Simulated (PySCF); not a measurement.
**Mayer bond orders and bond lengths**

Compound: C₄H₈F (charge +1).
Numbering: `[CH3:1][C+:2]([CH3:3])[CH2:4][F:5]` (hydrogens: H6, H7, H8 on C1; H9, H10, H11 on C3; H12, H13 on C4)

Cartesian coordinates in Å at the GFN2-xTB level; atoms count from 1:
```xyz
13
C4H8F angstrom
C     -1.1028   -0.9951    0.1139
C     -0.0211   -0.0419    0.0036
C      1.3352   -0.4510   -0.2471
C     -0.3065    1.3880    0.1461
F      0.7995    2.1555    0.0062
H     -0.8601   -1.7538    0.8664
H     -1.1681   -1.5829   -0.8098
H     -2.0700   -0.5496    0.3313
H      1.4756   -1.5261   -0.3110
H      2.0041   -0.0103    0.5056
H      1.7048    0.0421   -1.1585
H     -1.0488    1.7217   -0.6000
H     -0.7462    1.6039    1.1357
```

Bond orders from the PBE0/pcSseg-1 density (PySCF). Geometry: GFN2-xTB, one conformer, isolated ion.

Where do the orders between heavy atoms depart from those drawn in the SMILES?

The largest departure is 0.178, at C2–C3 (drawn single, 1.178). Drawn single, order above 1.12: C1–C2 (1.157) and C2–C3 (1.178). The SMILES, with its formal charges, is one Lewis structure only.

Set the Mayer orders of the bonds beside their lengths.

| bond | drawn as | length (Å) | Mayer order |
| --- | --- | --- | --- |
| C1–C2 | single | 1.446 | 1.157 |
| C2–C3 | single | 1.439 | 1.178 |
| C2–C4 | single | 1.465 | 1.057 |
| C4–F5 | single | 1.353 | 0.953 |
| C1–H6 | single | 1.096 | 0.875 |
| C1–H7 | single | 1.097 | 0.870 |
| C1–H8 | single | 1.087 | 0.938 |
| C3–H9 | single | 1.086 | 0.941 |
| C3–H10 | single | 1.099 | 0.865 |
| C3–H11 | single | 1.100 | 0.860 |
| C4–H12 | single | 1.104 | 0.881 |
| C4–H13 | single | 1.104 | 0.880 |

Bonds between the same two heavy elements. C–C: lowest C2–C4 (1.057, 1.465 Å), highest C2–C3 (1.178, 1.439 Å).

Sum the orders of all bonds at each heavy atom with more than one neighbour and set the sums beside the valence in the SMILES.

C1 3.840 (drawn 4), C2 3.392 (drawn 3), C3 3.844 (drawn 4), C4 3.771 (drawn 4). Orders between atoms that aren't bonded are not in these sums.

Mayer orders depend on the basis set.

Time and hardware: the PBE0/pcSseg-1 NMR shielding run behind this (13 atoms in its input) needed 9.3 s of wall time on one thread of Arm Neoverse V1, with a peak memory of 0.66 GiB. The host was shared, so the time is rough.
